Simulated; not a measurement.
The input, for the program:

```yaml
crystal:
  periodic: [false, false, false]
  atoms:
    - {symbol: Al, position_ang: [0.000000, 0.027296, 0.628524]}
    - {symbol: C, position_ang: [0.000000, -0.131294, -1.215153]}
    - {symbol: H, position_ang: [0.000000, 0.833812, -2.345094]}
basis:
  gaussian: {orbitals: 6-31G}
correlation: {method: fic_mrcisd_q, electrons: outside_noble_gas, active_space: {window: {electrons: 2, orbitals: 2}, places: [1, 2]}}
```

```sh
$ dft run in.yaml --threads 1 --pin off --events-out ev --progress --plain --max-ram 2393MiB
```

(1) One thing in this input was set wrong on purpose, beside settings that are merely unusual. What is the gravest fault, and what does the program do?

## Answers

(1) Two definitions of the active space. How the run ends: refused.
```
Error: invalid value for `correlation.active_space`: name one of window, places and ras
```

Time and hardware: the run behind this (3 atoms in its input) lasted 0.03 s of wall time on one thread of Intel Xeon Platinum 8259CL. The host was shared with other jobs. The program was a development build.
